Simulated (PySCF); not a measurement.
# CCl₃F: NMR shieldings

Wanted: NMR shieldings for CCl₃F (`FC(Cl)(Cl)Cl`).

Computed with PySCF 2.14.0 and routines of our own; the level stands in each step. Atoms count from 0.

## Step 1: The system as given

5 atoms, charge 0, multiplicity 1; geometry from: GFN2-xTB.

## Step 2: Relaxing the molecule at PBE0-D3(BJ)/def2-SVP

The job: settings as JSON, then the geometry in Å.

```
{"job": {"xc": "PBE0", "basis": "def2-SVP", "d3": "d3bj", "grid": 1, "maxiter": 30, "shake": 0.01, "kind": "geom"}, "charge": 0, "multiplicity": 1}
F      0.080710    -0.166600     1.400240
C     -0.001040    -0.010840     0.064570
Cl    -0.478130     1.658240    -0.321300
Cl     1.635980    -0.368360    -0.607400
Cl    -1.203950    -1.146420    -0.574000
```

On the command line:

```bash
$ OMP_NUM_THREADS=1 python heavy_run.py task.json out
```

One launch serves the whole session: the jobs run in the order shown.

What it wrote:

```text
step   0  E = -1517.39973234  max force = 0.018828
step   1  E = -1517.38539504  max force = 0.074038
step   2  E = -1517.39717180  max force = 0.028251
step   3  E = -1517.40072065  max force = 0.007234
step   4  E = -1517.40096363  max force = 0.002024
step   5  E = -1517.40098823  max force = 0.000574
step   6  E = -1517.40099049  max force = 0.000232
optimisation converged
```

Run time: 13 s. Hardware: 1 thread of Arm Neoverse V2, shared host; peak memory 0.36 GiB.

The steps of the relaxation: (the energy doesn't fall at every step)

| step | energy from step 0 (eV) | largest force component (eV/Å) |
| --- | --- | --- |
| 0 | 0.0000 | 0.9682 |
| 1 | 0.3901 | 3.8072 |
| 2 | 0.0697 | 1.4527 |
| 3 | -0.0269 | 0.3720 |
| 4 | -0.0335 | 0.1041 |
| 5 | -0.0342 | 0.0295 |
| 6 | -0.0342 | 0.0119 |

Close pairs (by a distance rule), those that changed most:

| bond | before (Å) | after (Å) | change (Å) |
| --- | --- | --- | --- |
| C1–Cl3 | 1.805 | 1.767 | -0.039 |
| F0–C1 | 1.347 | 1.326 | -0.021 |
| C1–Cl2 | 1.778 | 1.766 | -0.012 |
| C1–Cl4 | 1.773 | 1.767 | -0.006 |

The next job starts from the end point, and lists it.

| at the end point | value |
| --- | --- |
| point group (found at 0.08 Å tolerance) | C3v |
| rotational constants (GHz, main isotopes) | 2.461, 2.461, 1.719 |
| dipole moment (D) | 0.30 |

## Step 3: NMR shieldings: PBE/pcSseg-1, spin–orbit

The job: settings as JSON, then the geometry in Å.

```
{"job": {"xc": "PBE", "basis": {"default": "pcSseg-1"}, "rel": "so", "kind": "hnmr"}, "charge": 0, "multiplicity": 1}
F      0.132129     0.655705    -1.233961
C      0.013648     0.027713    -0.071598
Cl     1.222264     0.672586     1.043688
Cl    -1.613070     0.307878     0.558031
Cl     0.279958    -1.699699    -0.332733
```

With the program's defaults for keys left out, this is: PBE/pcSseg-1 GIAO NMR shielding, X2C with spin-orbit coupling, screened-nuclear two-electron part, Gaussian nuclei, gas phase.

What it wrote:

```text
spin-free SCF
coarse grid: 7048 points
cycle   1  E = -1521.5013232630  dE =  7.090e-01  |g| = 7.335e-01  |ddm| = 2.231e+00
cycle   2  E = -1520.9983393904  dE =  5.030e-01  |g| = 1.795e+00  |ddm| = 1.548e+00
cycle   3  E = -1521.6080985024  dE = -6.098e-01  |g| = 1.027e-01  |ddm| = 1.128e+00
cycle   4  E = -1521.6089476046  dE = -8.491e-04  |g| = 6.998e-02  |ddm| = 1.485e-01
cycle   5  E = -1521.6099191853  dE = -9.716e-04  |g| = 2.742e-02  |ddm| = 7.420e-02
cycle   6  E = -1521.6100440499  dE = -1.249e-04  |g| = 1.596e-03  |ddm| = 2.084e-02
cycle   7  E = -1521.6100445841  dE = -5.343e-07  |g| = 4.102e-04  |ddm| = 1.731e-03
final grid: 58056 points
cycle   8  E = -1521.6527063036  dE = -3.271e-05  |g| = 9.189e-03  |ddm| = 1.599e-02
cycle   9  E = -1521.6526597001  dE =  4.660e-05  |g| = 1.766e-02  |ddm| = 1.538e-02
cycle  10  E = -1521.6527190945  dE = -5.939e-05  |g| = 2.202e-03  |ddm| = 1.179e-02
cycle  11  E = -1521.6527197747  dE = -6.802e-07  |g| = 7.657e-04  |ddm| = 2.339e-03
cycle  12  E = -1521.6527198963  dE = -1.216e-07  |g| = 9.176e-05  |ddm| = 6.829e-04
cycle  13  E = -1521.6527198979  dE = -1.601e-09  |g| = 1.402e-05  |ddm| = 1.002e-04
converged SCF energy = -1521.6527198979
two-component SCF
cycle   1  E = -1521.6511698059  dE = -1.522e+03  |FDS-SDF| = 2.688e-01
cycle   2  E = -1521.6530992093  dE = -1.929e-03  |FDS-SDF| = 1.653e-04
cycle   3  E = -1521.6530991931  dE =  1.618e-08  |FDS-SDF| = 2.962e-04
cycle   4  E = -1521.6530992127  dE = -1.964e-08  |FDS-SDF| = 5.102e-05
converged, E = -1521.6530992127

Field gradients (au) and densities at the nuclei (bohr^-3)
atom        Vxx        Vyy        Vzz        centre      nuclear mean
  0 F     -1.5127    -1.5141     3.0268        407.241        407.240
  1 C     -0.0434    -0.0438     0.0873        114.406        114.406
  2 Cl    -2.1020    -2.1724     4.2744       2817.210       2817.158
  3 Cl    -2.1016    -2.1730     4.2746       2817.210       2817.159
  4 Cl    -2.1018    -2.1738     4.2756       2817.211       2817.159

Core orbital energies (eV)
atom   shell        mean    spread
  2 Cl 1s        -2749.873   0.000
  2 Cl 2s         -252.458   0.000
  2 Cl 3s          -21.523   0.000
  2 Cl 2p1/2      -192.639   0.000
  2 Cl 2p3/2      -190.973   0.224
  3 Cl 1s        -2749.872   0.000
  3 Cl 2s         -252.457   0.000
  3 Cl 3s          -21.521   0.000
  3 Cl 2p1/2      -192.638   0.000
  3 Cl 2p3/2      -190.972   0.224
  4 Cl 1s        -2749.870   0.000
  4 Cl 2s         -252.456   0.000
  4 Cl 3s          -21.519   0.000
  4 Cl 2p1/2      -192.637   0.000
  4 Cl 2p3/2      -190.971   0.224

Shielding tensors (ppm)
atom      isotropic    diamagn.    paramagn.     s11        s22        s33       span
  0 F       144.99      471.16     -326.17     134.92     135.05     165.00      30.09
  1 C        49.45      238.43     -188.98      43.16      43.19      61.99      18.83
  2 Cl      330.26     1119.61     -789.35      19.74      75.19     895.85     876.12
  3 Cl      329.92     1119.62     -789.70      18.96      74.86     895.95     876.99
  4 Cl      329.38     1119.60     -790.22      17.93      73.94     896.27     878.34
```

Run time: 10 s. Hardware: 1 thread of Arm Neoverse V2, shared host; peak memory 0.61 GiB.

From this job:

| quantity | value |
| --- | --- |
| energy from spin-orbit coupling | -0.0004 Eh |

## Step 4: NMR shieldings: PBE/pcSseg-1, spin-free

The job: settings as JSON, then the geometry in Å.

```
{"job": {"xc": "PBE", "basis": {"default": "pcSseg-1"}, "rel": "sf", "kind": "hnmr"}, "charge": 0, "multiplicity": 1}
F      0.132129     0.655705    -1.233961
C      0.013648     0.027713    -0.071598
Cl     1.222264     0.672586     1.043688
Cl    -1.613070     0.307878     0.558031
Cl     0.279958    -1.699699    -0.332733
```

Level: PBE/pcSseg-1 GIAO NMR shielding, spin-free X2C, Gaussian nuclei, gas phase.

What it wrote:

```text
spin-free SCF
coarse grid: 7048 points
cycle   1  E = -1521.5013232630  dE =  7.090e-01  |g| = 7.335e-01  |ddm| = 2.231e+00
cycle   2  E = -1520.9983393904  dE =  5.030e-01  |g| = 1.795e+00  |ddm| = 1.548e+00
cycle   3  E = -1521.6080985024  dE = -6.098e-01  |g| = 1.027e-01  |ddm| = 1.128e+00
cycle   4  E = -1521.6089476046  dE = -8.491e-04  |g| = 6.998e-02  |ddm| = 1.485e-01
cycle   5  E = -1521.6099191853  dE = -9.716e-04  |g| = 2.742e-02  |ddm| = 7.420e-02
cycle   6  E = -1521.6100440499  dE = -1.249e-04  |g| = 1.596e-03  |ddm| = 2.084e-02
cycle   7  E = -1521.6100445841  dE = -5.343e-07  |g| = 4.102e-04  |ddm| = 1.731e-03
final grid: 58056 points
cycle   8  E = -1521.6527063036  dE = -3.271e-05  |g| = 9.189e-03  |ddm| = 1.599e-02
cycle   9  E = -1521.6526597001  dE =  4.660e-05  |g| = 1.766e-02  |ddm| = 1.538e-02
cycle  10  E = -1521.6527190945  dE = -5.939e-05  |g| = 2.202e-03  |ddm| = 1.179e-02
cycle  11  E = -1521.6527197747  dE = -6.802e-07  |g| = 7.657e-04  |ddm| = 2.339e-03
cycle  12  E = -1521.6527198963  dE = -1.216e-07  |g| = 9.176e-05  |ddm| = 6.829e-04
cycle  13  E = -1521.6527198979  dE = -1.601e-09  |g| = 1.402e-05  |ddm| = 1.002e-04
converged SCF energy = -1521.6527198979
check of the scalar solution
cycle   1  E = -1521.6527198979  dE = -1.522e+03  |FDS-SDF| = 1.402e-05
cycle   2  E = -1521.6527198979  dE =  3.865e-11  |FDS-SDF| = 1.834e-05
converged, E = -1521.6527198979

Field gradients (au) and densities at the nuclei (bohr^-3)
atom        Vxx        Vyy        Vzz        centre      nuclear mean
  0 F     -1.5128    -1.5142     3.0269        407.241        407.240
  1 C     -0.0434    -0.0438     0.0873        114.405        114.405
  2 Cl    -2.1023    -2.1728     4.2751       2817.226       2817.175
  3 Cl    -2.1020    -2.1734     4.2753       2817.226       2817.175
  4 Cl    -2.1022    -2.1742     4.2764       2817.227       2817.175

Core orbital energies (eV)
atom   shell        mean    spread
  2 Cl 1s        -2749.872   0.000
  2 Cl 2s         -252.458   0.000
  2 Cl 3s          -21.523   0.000
  2 Cl 2p         -191.528   0.366
  3 Cl 1s        -2749.871   0.000
  3 Cl 2s         -252.457   0.000
  3 Cl 3s          -21.522   0.000
  3 Cl 2p         -191.527   0.365
  4 Cl 1s        -2749.870   0.000
  4 Cl 2s         -252.456   0.000
  4 Cl 3s          -21.519   0.000
  4 Cl 2p         -191.525   0.366

Shielding tensors (ppm)
atom      isotropic    diamagn.    paramagn.     s11        s22        s33       span
  0 F       142.39      471.20     -328.81     130.69     130.83     165.66      34.96
  1 C        29.60      238.21     -208.61      27.65      27.70      33.44       5.78
  2 Cl      339.04     1137.22     -798.18      20.77      76.65     919.70     898.93
  3 Cl      338.69     1137.23     -798.54      19.98      76.29     919.80     899.81
  4 Cl      338.14     1137.21     -799.07      18.93      75.35     920.13     901.21
```

Run time: 4.1 s. Hardware: 1 thread of Arm Neoverse V2, shared host; peak memory 0.61 GiB.

## Step 5: NMR shieldings: PBE/pcSseg-1 in water, spin–orbit

The job: settings as JSON, then the geometry in Å.

```
{"job": {"xc": "PBE", "basis": {"default": "pcSseg-1"}, "rel": "so", "solvent": "water", "kind": "hnmr"}, "charge": 0, "multiplicity": 1}
F      0.132129     0.655705    -1.233961
C      0.013648     0.027713    -0.071598
Cl     1.222264     0.672586     1.043688
Cl    -1.613070     0.307878     0.558031
Cl     0.279958    -1.699699    -0.332733
```

Method: PBE/pcSseg-1 GIAO NMR shielding, X2C with spin-orbit coupling, screened-nuclear two-electron part, Gaussian nuclei, IEF-PCM water.

What it wrote:

```text
spin-free SCF
coarse grid: 7048 points
cycle   1  E = -1521.5028530787  dE =  7.077e-01  |g| = 7.281e-01  |ddm| = 2.228e+00
cycle   2  E = -1521.0357314561  dE =  4.671e-01  |g| = 1.739e+00  |ddm| = 1.502e+00
cycle   3  E = -1521.6099546348  dE = -5.742e-01  |g| = 8.488e-02  |ddm| = 1.057e+00
cycle   4  E = -1521.6106696181  dE = -7.150e-04  |g| = 4.972e-02  |ddm| = 1.177e-01
cycle   5  E = -1521.6111808338  dE = -5.112e-04  |g| = 1.995e-02  |ddm| = 5.195e-02
cycle   6  E = -1521.6112454975  dE = -6.466e-05  |g| = 1.358e-03  |ddm| = 1.485e-02
cycle   7  E = -1521.6112458805  dE = -3.830e-07  |g| = 3.079e-04  |ddm| = 1.266e-03
final grid: 58056 points
cycle   8  E = -1521.6539074021  dE = -3.302e-05  |g| = 9.077e-03  |ddm| = 1.602e-02
cycle   9  E = -1521.6538652581  dE =  4.214e-05  |g| = 1.692e-02  |ddm| = 1.481e-02
cycle  10  E = -1521.6539199527  dE = -5.469e-05  |g| = 2.111e-03  |ddm| = 1.104e-02
cycle  11  E = -1521.6539205947  dE = -6.420e-07  |g| = 5.239e-04  |ddm| = 1.961e-03
cycle  12  E = -1521.6539206497  dE = -5.504e-08  |g| = 9.839e-05  |ddm| = 4.779e-04
cycle  13  E = -1521.6539206515  dE = -1.813e-09  |g| = 1.258e-05  |ddm| = 9.657e-05
converged SCF energy = -1521.6539206515
two-component SCF
cycle   1  E = -1521.6523705890  dE = -1.522e+03  |FDS-SDF| = 2.688e-01
cycle   2  E = -1521.6542998615  dE = -1.929e-03  |FDS-SDF| = 1.584e-04
cycle   3  E = -1521.6542998493  dE =  1.221e-08  |FDS-SDF| = 2.623e-04
cycle   4  E = -1521.6542998645  dE = -1.519e-08  |FDS-SDF| = 4.985e-05
converged, E = -1521.6542998645

Field gradients (au) and densities at the nuclei (bohr^-3)
atom        Vxx        Vyy        Vzz        centre      nuclear mean
  0 F     -1.5110    -1.5125     3.0235        407.233        407.232
  1 C     -0.0451    -0.0455     0.0906        114.406        114.406
  2 Cl    -2.1004    -2.1695     4.2699       2817.214       2817.163
  3 Cl    -2.1000    -2.1702     4.2702       2817.215       2817.163
  4 Cl    -2.1002    -2.1709     4.2710       2817.215       2817.163

Core orbital energies (eV)
atom   shell        mean    spread
  2 Cl 1s        -2749.809   0.000
  2 Cl 2s         -252.393   0.000
  2 Cl 3s          -21.452   0.000
  2 Cl 2p1/2      -192.574   0.000
  2 Cl 2p3/2      -190.908   0.224
  3 Cl 1s        -2749.808   0.000
  3 Cl 2s         -252.391   0.000
  3 Cl 3s          -21.450   0.000
  3 Cl 2p1/2      -192.572   0.000
  3 Cl 2p3/2      -190.906   0.224
  4 Cl 1s        -2749.807   0.000
  4 Cl 2s         -252.390   0.000
  4 Cl 3s          -21.447   0.000
  4 Cl 2p1/2      -192.571   0.000
  4 Cl 2p3/2      -190.905   0.224

Shielding tensors (ppm)
atom      isotropic    diamagn.    paramagn.     s11        s22        s33       span
  0 F       148.01      471.28     -323.28     137.87     138.01     168.14      30.26
  1 C        49.51      238.59     -189.08      43.24      43.28      62.01      18.76
  2 Cl      331.71     1119.57     -787.87      21.79      75.40     897.92     876.13
  3 Cl      331.34     1119.58     -788.24      20.97      75.03     898.02     877.05
  4 Cl      330.85     1119.56     -788.71      20.01      74.17     898.37     878.36
```

Run time: 10 s. Hardware: 1 thread of Arm Neoverse V2, shared host; peak memory 0.62 GiB.

In short:

| quantity | value |
| --- | --- |
| energy from spin-orbit coupling | -0.0004 Eh |

(Part 1 of 2 ends here.)
